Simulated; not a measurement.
# C2H2 + CO2: molecular dynamics

Purpose: to follow the two partners and see whether they stay together, part or react. The start is relaxed first. Runs: 400 steps of 1 fs under a Langevin thermostat at 3000 K; 400 steps of 1 fs at constant energy, with velocities drawn for 200 K. SMILES of the start: C#C.O=C=O.

Method: UHF/6-31G.

### 1 The structure to begin with

Bond lengths: C1–C2 1.194 Å, C1–H3 1.050 Å, C2–H4 1.050 Å, O5–C6 1.144 Å, C6–O7 1.144 Å. Angles: C1–C2–H4 179.9°, C2–C1–H3 179.5°, O5–C6–O7 178.8°.

As a file:

```xyz
7

C    -0.4401   -0.3683   -1.3600
C     0.4311    0.4466   -1.3004
H    -1.2124   -1.0779   -1.4114
H     1.1987    1.1616   -1.2474
O     1.0886   -0.4277    1.7677
C     0.0074   -0.0541    1.7652
O    -1.0734    0.3198    1.7863
```

### 2 Preparing the start

Input file input.yaml:

```yaml
crystal:
  periodic: [false, false, false]
  atoms:
    - { symbol: C, position_ang: [-0.4401, -0.3683, -1.36] }
    - { symbol: C, position_ang: [0.4311, 0.4466, -1.3004] }
    - { symbol: H, position_ang: [-1.2124, -1.0779, -1.4114] }
    - { symbol: H, position_ang: [1.1987, 1.1616, -1.2474] }
    - { symbol: O, position_ang: [1.0886, -0.4277, 1.7677] }
    - { symbol: C, position_ang: [0.0074, -0.0541, 1.7652] }
    - { symbol: O, position_ang: [-1.0734, 0.3198, 1.7863] }
magnetization:
  spin_polarized: true
basis:
  gaussian: { orbitals: "6-31G" }
hamiltonian:
  xc: hf
relax:
  f_tol: 0.02
  max_steps: 40
```

Command:

```console
$ dft run input.yaml --threads 1 --pin off --max-ram 2048MiB --backend cpu --events-out ev --progress --plain --runs-dir out
```

The log of the run (excerpt; [...] marks lines left out):

```text
Warning: RAYON_NUM_THREADS=1 ignored (pool sized by the plan → 1); use --threads N
[...]
Functional definition: HF
[...]
668 factors; integrals over basis functions are off by at most 1.5e-4 eV
[...]
mean field -7192.14100553 eV, -264.3063069451 hartree, gradient 1.2e-5 eV, S^2 0.000000; 0 other end points of the search recorded, 0 dependent functions left out
[...]
reference -7192.14100553 eV, -264.3063069451 hartree; 18, 18 occupied and 31, 31 virtual orbitals, 668 factors
relax step   1: F+E_penalty+E_count = -7192.14100553 eV  Δ(F+E_penalty+E_count) = +0.000e0 eV  max|allowed force component| = 2.017e0 eV/Å  Δτ_max = 0.0000 Å  (80 SCF iters, accepted)
[...]
relax step   5: F+E_penalty+E_count = -7192.22739571 eV  Δ(F+E_penalty+E_count) = -4.066e-3 eV  max|allowed force component| = 9.565e-2 eV/Å  Δτ_max = 0.0713 Å  (53 SCF iters, accepted)
[...]
relax step   9: F+E_penalty+E_count = -7192.24157621 eV  Δ(F+E_penalty+E_count) = -5.217e-3 eV  max|allowed force component| = 1.642e-1 eV/Å  Δτ_max = 0.0749 Å  (53 SCF iters, accepted)
[...]
relax step  13: F+E_penalty+E_count = -7192.25825016 eV  Δ(F+E_penalty+E_count) = -1.050e-3 eV  max|allowed force component| = 9.626e-2 eV/Å  Δτ_max = 0.0455 Å  (56 SCF iters, accepted)
[...]
relax step  17: F+E_penalty+E_count = -7192.25969998 eV  Δ(F+E_penalty+E_count) = -2.885e-4 eV  max|allowed force component| = 4.122e-2 eV/Å  Δτ_max = 0.0179 Å  (54 SCF iters, accepted)
[...]
relax step  18: F+E_penalty+E_count = -7192.25972738 eV  Δ(F+E_penalty+E_count) = -2.740e-5 eV  max|allowed force component| = 4.895e-3 eV/Å  Δτ_max = 0.0175 Å  (56 SCF iters, accepted)
668 factors; integrals over basis functions are off by at most 1.5e-4 eV
[...]
mean field -7192.25972738 eV, -264.3106698924 hartree, gradient 8.9e-6 eV, S^2 0.000000; 1 other end points of the search recorded, 0 dependent functions left out
[...]
reference -7192.25972738 eV, -264.3106698924 hartree; 18, 18 occupied and 31, 31 virtual orbitals, 668 factors
Total energy: -7192.25972738 eV, -264.3106698924 hartree
Atom 0 at    -0.543421    -0.194174    -1.468946 Å, force    -0.000557     0.003980    -0.001175 eV/Å
Atom 1 at     0.546075     0.296261    -1.448500 Å, force     0.002385    -0.003106     0.000992 eV/Å
Atom 2 at    -1.504204    -0.625777    -1.487076 Å, force     0.000479    -0.000936     0.000240 eV/Å
Atom 3 at     1.506852     0.727896    -1.430550 Å, force    -0.000169     0.001060    -0.001680 eV/Å
Atom 4 at     1.061982     0.396293     1.972559 Å, force     0.002452     0.001590    -0.001832 eV/Å
Atom 5 at    -0.001754    -0.067856     1.939171 Å, force    -0.004897    -0.001943     0.000152 eV/Å
Atom 6 at    -1.065629    -0.532643     1.923343 Å, force     0.000306    -0.000646     0.003302 eV/Å
Dipole moment:    -0.000593     0.001054    -0.038272 e Å
```

Run time: 30 s. Hardware: 1 thread of an Arm CPU, shared host; peak memory 0.11 GiB.

Relaxation path:

```csv
step,energy from step 1 (eV),largest force component (eV/Å)
1,0.0000,2.0170
2,-0.0782,0.0569
3,-0.0823,0.1271
4x,-0.0823,0.8742
5,-0.0864,0.0956
6,-0.0901,0.4657
7x,-0.0870,1.1711
8,-0.0954,0.3812
9,-0.1006,0.1642
10,-0.1035,0.6146
11,-0.1052,0.9058
12,-0.1162,0.0180
13,-0.1172,0.0963
14x,-0.1164,0.4586
15,-0.1180,0.1088
16,-0.1184,0.1457
17,-0.1187,0.0412
18,-0.1187,0.0049
```

Step 1 is the start. 3 steps were tried and not accepted (marked x).

After: Bond lengths: C1–C2 1.195 Å, C1–H3 1.053 Å, C2–H4 1.053 Å, O5–C6 1.161 Å, C6–O7 1.161 Å. Angles: C1–C2–H4 180.0°, C2–C1–H3 180.0°, O5–C6–O7 179.1°.

### 3 Run 1

400 steps of 1 fs under a Langevin thermostat at 3000 K, from the relaxed start.

Input file input.yaml:

```yaml
crystal:
  periodic: [false, false, false]
  atoms:
    - { symbol: C, position_ang: [-0.543421, -0.194174, -1.468946] }
    - { symbol: C, position_ang: [0.546075, 0.296261, -1.4485] }
    - { symbol: H, position_ang: [-1.504204, -0.625777, -1.487076] }
    - { symbol: H, position_ang: [1.506852, 0.727896, -1.43055] }
    - { symbol: O, position_ang: [1.061982, 0.396293, 1.972559] }
    - { symbol: C, position_ang: [-0.001754, -0.067856, 1.939171] }
    - { symbol: O, position_ang: [-1.065629, -0.532643, 1.923343] }
magnetization:
  spin_polarized: true
basis:
  gaussian: { orbitals: "6-31G" }
hamiltonian:
  xc: hf
md:
  timestep: 1.0
  n_steps: 400
  ensemble: nvt_langevin
  temperature: 3000.0
  initial_velocities: maxwell_boltzmann
  seed: 197420
  friction: 0.005
```

Command:

```console
$ dft run input.yaml --threads 1 --pin off --max-ram 2048MiB --backend cpu --events-out ev --progress --plain --runs-dir out
```

The log of the run (excerpt; [...] marks lines left out):

```text
Warning: RAYON_NUM_THREADS=1 ignored (pool sized by the plan → 1); use --threads N
[...]
[... 1 set-up line as earlier in the session ...]
[...]
671 factors; integrals over basis functions are off by at most 1.5e-4 eV
[...]
mean field -7192.25976390 eV, -264.3106712346 hartree, gradient 1.2e-5 eV, S^2 0.000000; 0 other end points of the search recorded, 0 dependent functions left out
[...]
reference -7192.25976390 eV, -264.3106712346 hartree; 18, 18 occupied and 31, 31 virtual orbitals, 671 factors
md step     0: t =     0.00 fs  T =  2571.4 K  F+E_penalty+E_count = -7192.25976390 eV  E_kin = 2.326680 eV  (81 SCF iters)
[...]
md step    25: t =    25.00 fs  T =  2329.8 K  F+E_penalty+E_count = -7191.38528172 eV  E_kin = 2.108061 eV  (103 SCF iters)
[...]
md step    50: t =    50.00 fs  T =  2229.3 K  F+E_penalty+E_count = -7191.42308355 eV  E_kin = 2.017083 eV  (72 SCF iters)
[...]
md step    75: t =    75.00 fs  T =  2541.0 K  F+E_penalty+E_count = -7191.08423461 eV  E_kin = 2.299159 eV  (52 SCF iters)
[...]
md step    99: t =    99.00 fs  T =  2561.4 K  F+E_penalty+E_count = -7190.41286896 eV  E_kin = 2.317568 eV  (70 SCF iters)
md step   100: t =   100.00 fs  T =  2414.6 K  F+E_penalty+E_count = -7190.18435933 eV  E_kin = 2.184782 eV  (69 SCF iters)
```

### 4 The output, continued: dynamics from the start

The log, continued (excerpt; [...] marks lines left out):

```text
md step   101: t =   101.00 fs  T =  2214.2 K  F+E_penalty+E_count = -7190.05218708 eV  E_kin = 2.003438 eV  (71 SCF iters)
[...]
md step   133: t =   133.00 fs  T =  2714.5 K  F+E_penalty+E_count = -7190.42786097 eV  E_kin = 2.456148 eV  (143 SCF iters)
[...]
md step   165: t =   165.00 fs  T =  1839.2 K  F+E_penalty+E_count = -7190.60988716 eV  E_kin = 1.664187 eV  (142 SCF iters)
[...]
md step   197: t =   197.00 fs  T =  1724.1 K  F+E_penalty+E_count = -7190.06385543 eV  E_kin = 1.559981 eV  (136 SCF iters)
[...]
md step   227: t =   227.00 fs  T =  1706.5 K  F+E_penalty+E_count = -7190.70629444 eV  E_kin = 1.544067 eV  (133 SCF iters)
md step   228: t =   228.00 fs  T =  1777.3 K  F+E_penalty+E_count = -7190.67974907 eV  E_kin = 1.608164 eV  (181 SCF iters)
```

### 5 More of the same log: dynamics from the start

Output, continued (excerpt; [...] marks lines left out):

```text
md step   229: t =   229.00 fs  T =  1806.3 K  F+E_penalty+E_count = -7190.65760256 eV  E_kin = 1.634395 eV  (132 SCF iters)
[...]
md step   255: t =   255.00 fs  T =  2067.1 K  F+E_penalty+E_count = -7191.21814044 eV  E_kin = 1.870388 eV  (144 SCF iters)
[...]
md step   281: t =   281.00 fs  T =  1419.6 K  F+E_penalty+E_count = -7190.90082595 eV  E_kin = 1.284453 eV  (134 SCF iters)
[...]
md step   307: t =   307.00 fs  T =  1162.2 K  F+E_penalty+E_count = -7190.81692737 eV  E_kin = 1.051595 eV  (131 SCF iters)
[...]
md step   399: t =   399.00 fs  T =  1693.7 K  F+E_penalty+E_count = -7190.17525252 eV  E_kin = 1.532503 eV  (149 SCF iters)
[...]
md step   400: t =   400.00 fs  T =  1789.1 K  F+E_penalty+E_count = -7190.21231008 eV  E_kin = 1.618853 eV  (256 SCF iters)
Total energy: -7190.21231008 eV, -264.2354286945 hartree
Atom 0 at    -0.717888    -0.484556    -4.473045 Å, force    -0.818901     1.727805     3.215976 eV/Å
Atom 1 at    -1.878850     0.173834    -4.598091 Å, force     0.549292     1.510698     0.461628 eV/Å
Atom 2 at     0.076245    -0.645502    -3.563482 Å, force    -2.386251     0.188466    -3.319074 eV/Å
Atom 3 at    -2.649794     1.121609    -4.547751 Å, force     2.656629    -3.426184    -0.371679 eV/Å
Atom 4 at    -0.084134    -1.173294     0.352637 Å, force    -4.404770    -0.424698     0.669596 eV/Å
Atom 5 at     1.013467    -0.986459     0.235206 Å, force     7.614221     0.418387    -1.339371 eV/Å
Atom 6 at     2.198658    -0.877486     0.047676 Å, force    -3.210220     0.005526     0.682924 eV/Å
Dipole moment:    -0.158749     0.198527     0.202697 e Å
```

Run time: 12 min. Hardware: 1 thread of an Arm CPU, shared host; peak memory 0.11 GiB.

### 6 The trajectory

The trajectory, every 16 steps (energies from step 0):

```
time (fs)  T (K)  potential energy change (meV/atom)  closest contact of the partners (Å)
      0.0   2571                                 0.0                                 3.44
     16.0   1771                               194.3                                 3.09
     32.0   1292                               223.9                                 3.59
     48.0   1786                               162.7                                 3.73
     64.0   2464                               147.1                                 3.24
     80.0   1872                               260.4                                 3.49
     96.0   2652                               215.0                                 3.05
    112.0   3164                               204.9                                 2.83
    128.0   1757                               400.0                                 3.72
    144.0   1745                               283.2                                 3.25
    160.0   2516                               161.0                                 3.05
    176.0   2230                               196.1                                 3.81
    192.0   2094                               263.8                                 4.03
    208.0   2917                               153.7                                 3.88
    224.0   1846                               191.6                                 4.44
    240.0   2080                               130.9                                 4.66
    256.0   2183                               145.6                                 4.20
    272.0   1852                               161.5                                 4.71
    288.0   1352                               185.6                                 4.81
    304.0   1349                               166.6                                 4.48
    320.0   1781                               135.4                                 4.83
    336.0   1387                               203.4                                 4.88
    352.0   1995                               154.0                                 4.28
    368.0   1516                               276.1                                 4.82
    384.0   2440                               183.1                                 4.85
    400.0   1789                               292.5                                 3.93
```

time (fs), T (K) and a bar:
```
      0.0       2571 #####################
     17.0       1687 #########
     35.0       1023 
     52.0       2418 ###################
     70.0       1754 ##########
     87.0       3214 ##############################
    104.0       2497 ####################
    122.0       2342 ##################
    139.0       2744 ########################
    157.0       2062 ##############
    174.0       1681 #########
    191.0       2176 ################
    209.0       2884 #########################
    226.0       1722 ##########
    243.0       1995 #############
    261.0       1580 ########
    278.0       1296 ####
    296.0       1880 ############
    313.0       1321 ####
    330.0       1715 #########
    348.0       1664 #########
    365.0       2162 ################
    383.0       2378 ###################
    400.0       1789 ##########
```

Maxima of the velocity power spectrum (cm⁻¹, relative height; resolution about 170 cm⁻¹): 710 (100).

### 7 Snapshots as a file

Extended XYZ, with forces in eV/Å:

```xyz
7
time_fs=50.0 T=2229 dE=0.8367
C    -0.544   -0.438   -1.678   -0.467   -2.155   -0.715
C     0.426    0.166   -2.074    3.194    3.698    0.111
H    -1.063   -1.365   -1.748   -0.626    0.519    0.623
H     1.256    0.940   -2.180   -2.092   -2.051    0.033
O     0.942    0.869    1.972    3.249    3.971   -0.405
C     0.127    0.105    1.939   -4.092   -6.072    1.063
O    -0.604   -0.830    2.059    0.833    2.089   -0.710
7
time_fs=100.0 T=2415 dE=2.0754
C    -0.448   -0.302   -1.683    2.821   -2.051   -1.714
C     0.459   -0.381   -2.688    0.848    1.892    1.028
H    -0.637   -1.109   -0.955   -0.652    1.232   -0.522
H     1.431    0.049   -3.194   -3.030   -1.110    1.198
O     0.725    1.043    2.132   -2.096   -4.718   -2.789
C     0.399   -0.091    1.774    2.499    0.553    4.281
O     0.304   -1.294    1.837   -0.390    4.202   -1.482
7
time_fs=150.0 T=1765 dE=1.9405
C    -0.073    0.092   -2.166    0.318    0.031    2.045
C    -0.093   -0.849   -2.975    0.734    0.596   -1.748
H     0.095    0.489   -1.185   -0.468    0.236   -0.615
H     0.218   -1.014   -3.987   -0.590   -0.800    0.286
O     0.659    0.918    2.019   -1.884   -5.690   -2.293
C     0.600   -0.318    1.669    0.924   12.837    3.859
O     1.010   -1.331    1.556    0.966   -7.210   -1.533
7
time_fs=200.0 T=2083 dE=1.8876
C     0.061   -0.163   -2.882   -1.747   -0.829    0.302
C    -0.709   -1.189   -3.174    1.238    2.647    0.765
H     1.097   -0.033   -2.932    0.998    0.816    0.143
H    -0.284   -1.948   -3.714   -0.481   -2.634   -1.191
O     0.579    0.554    1.552   -1.475    0.837    0.311
C     0.938   -0.490    1.214    0.699    2.326    0.685
O     1.549   -1.400    0.913    0.767   -3.163   -1.015
7
time_fs=250.0 T=1542 dE=1.0838
C    -0.285   -0.530   -3.665   -1.223   -2.115    0.644
C    -1.284   -1.343   -3.658    2.354    1.106    0.272
H     0.730   -0.288   -3.360   -1.017    0.252   -0.570
H    -1.776   -2.278   -3.451   -0.108    0.753   -0.348
O     0.602    0.044    1.240   -3.531    3.394    1.664
C     1.323   -0.773    0.965   -1.039    1.539    0.211
O     2.084   -1.498    0.606    4.564   -4.930   -1.874
7
time_fs=300.0 T=1727 dE=0.9414
C    -0.666   -0.887   -4.052    1.754   -1.115    1.002
C    -1.802   -1.185   -3.670    0.598   -0.465   -0.298
H     0.434   -1.082   -3.990   -1.981    1.009   -0.614
H    -2.611   -1.784   -3.340   -0.364    0.570   -0.090
O     0.505   -0.462    0.800   -0.640    0.190    1.403
C     1.538   -0.949    0.633    1.285   -0.356   -3.093
O     2.513   -1.380    0.126   -0.651    0.169    1.691
7
time_fs=350.0 T=2082 dE=0.9831
C    -0.785   -0.986   -4.311    1.040   -0.646    2.371
C    -1.937   -0.597   -4.040    0.060   -0.631   -0.409
H     0.080   -1.413   -3.750   -0.885    0.776   -1.761
H    -2.970   -0.596   -3.837   -0.211    0.497   -0.208
O     0.337   -0.957    0.560    3.211    0.610   -0.703
C     1.486   -0.939    0.237   -0.493   -1.605   -0.418
O     2.601   -1.111   -0.145   -2.721    0.998    1.127
7
time_fs=400.0 T=1789 dE=2.0475
C    -0.718   -0.485   -4.473   -0.819    1.728    3.216
C    -1.879    0.174   -4.598    0.549    1.511    0.462
H     0.076   -0.645   -3.563   -2.386    0.189   -3.319
H    -2.650    1.122   -4.548    2.657   -3.426   -0.372
O    -0.084   -1.173    0.353   -4.405   -0.425    0.670
C     1.014   -0.987    0.235    7.614    0.418   -1.339
O     2.199   -0.877    0.048   -3.210    0.005    0.683
```

On run 1: Against a set 3000 K the second half averages 1821 K with a spread of 389 K; 183 meV/atom has gone into potential energy, and a thermostat that acts over some 200 fs has not made it up in 400 fs. The bonds all hold. The partners' closest contact goes from 3.44 to 3.93 Å; so short a run doesn't show whether they stay bound.

### 8 Run 2

400 steps of 1 fs at constant energy, with velocities drawn for 200 K, starting from the last frame of an earlier run, with new velocities. H is given a mass of 10 u.

Input file input.yaml:

```yaml
crystal:
  periodic: [false, false, false]
  atoms:
    - { symbol: C, position_ang: [-0.717888, -0.484556, -4.473045] }
    - { symbol: C, position_ang: [-1.87885, 0.173834, -4.598091] }
    - { symbol: H, position_ang: [0.076245, -0.645502, -3.563482] }
    - { symbol: H, position_ang: [-2.649794, 1.121609, -4.547751] }
    - { symbol: O, position_ang: [-0.084134, -1.173294, 0.352637] }
    - { symbol: C, position_ang: [1.013467, -0.986459, 0.235206] }
    - { symbol: O, position_ang: [2.198658, -0.877486, 0.047676] }
magnetization:
  spin_polarized: true
basis:
  gaussian: { orbitals: "6-31G" }
hamiltonian:
  xc: hf
md:
  timestep: 1.0
  n_steps: 400
  ensemble: nve
  temperature: 200.0
  initial_velocities: maxwell_boltzmann
  seed: 261983
  masses: [{ species: H, mass: 10.0 }]
```

Command:

```console
$ dft run input.yaml --threads 1 --pin off --max-ram 2048MiB --backend cpu --events-out ev --progress --plain --runs-dir out
```

The log of the run (excerpt; [...] marks lines left out):

```text
Warning: RAYON_NUM_THREADS=1 ignored (pool sized by the plan → 1); use --threads N
[...]
[... 1 set-up line as earlier in the session ...]
[...]
667 factors; integrals over basis functions are off by at most 2.4e-4 eV
[...]
mean field -7190.21231639 eV, -264.2354289264 hartree, gradient 2.7e-5 eV, S^2 1.082115; 3 other end points of the search recorded, 0 dependent functions left out
[...]
reference -7190.21231639 eV, -264.2354289264 hartree; 18, 18 occupied and 31, 31 virtual orbitals, 667 factors
md step     0: t =     0.00 fs  T =   200.0 K  F+E_penalty+E_count = -7190.21231639 eV  E_kin = 0.129260 eV  conserved = -7190.08305639 eV  (167 SCF iters)
[...]
md step    19: t =    19.00 fs  T =  1567.5 K  F+E_penalty+E_count = -7191.10559097 eV  E_kin = 1.013060 eV  conserved = -7190.09253050 eV  (57 SCF iters)
[...]
md step    38: t =    38.00 fs  T =   796.2 K  F+E_penalty+E_count = -7190.59806059 eV  E_kin = 0.514554 eV  conserved = -7190.08350702 eV  (50 SCF iters)
[...]
md step    57: t =    57.00 fs  T =  1351.9 K  F+E_penalty+E_count = -7190.97410816 eV  E_kin = 0.873708 eV  conserved = -7190.10040067 eV  (77 SCF iters)
[...]
md step    76: t =    76.00 fs  T =  1046.8 K  F+E_penalty+E_count = -7190.75389326 eV  E_kin = 0.676577 eV  conserved = -7190.07731632 eV  (54 SCF iters)
md step    77: t =    77.00 fs  T =  1133.0 K  F+E_penalty+E_count = -7190.80810848 eV  E_kin = 0.732278 eV  conserved = -7190.07583056 eV  (56 SCF iters)
md step    78: t =    78.00 fs  T =  1274.1 K  F+E_penalty+E_count = -7190.89931674 eV  E_kin = 0.823432 eV  conserved = -7190.07588446 eV  (81 SCF iters)
```

### 9 The log goes on: dynamics from the last frame of an earlier run

The log, continued (excerpt; [...] marks lines left out):

```text
md step    79: t =    79.00 fs  T =  1476.3 K  F+E_penalty+E_count = -7191.03096322 eV  E_kin = 0.954153 eV  conserved = -7190.07681074 eV  (75 SCF iters)
[...]
md step   104: t =   104.00 fs  T =   718.6 K  F+E_penalty+E_count = -7190.53890898 eV  E_kin = 0.464459 eV  conserved = -7190.07444986 eV  (51 SCF iters)
[...]
md step   129: t =   129.00 fs  T =  2213.6 K  F+E_penalty+E_count = -7191.51214505 eV  E_kin = 1.430664 eV  conserved = -7190.08148083 eV  (215 SCF iters)
[...]
md step   154: t =   154.00 fs  T =  2451.9 K  F+E_penalty+E_count = -7191.66201912 eV  E_kin = 1.584637 eV  conserved = -7190.07738252 eV  (84 SCF iters)
[...]
md step   179: t =   179.00 fs  T =  1041.0 K  F+E_penalty+E_count = -7190.75081964 eV  E_kin = 0.672785 eV  conserved = -7190.07803542 eV  (51 SCF iters)
md step   180: t =   180.00 fs  T =  1341.0 K  F+E_penalty+E_count = -7190.94711218 eV  E_kin = 0.866686 eV  conserved = -7190.08042686 eV  (51 SCF iters)
```

[end of part 1 of 2]
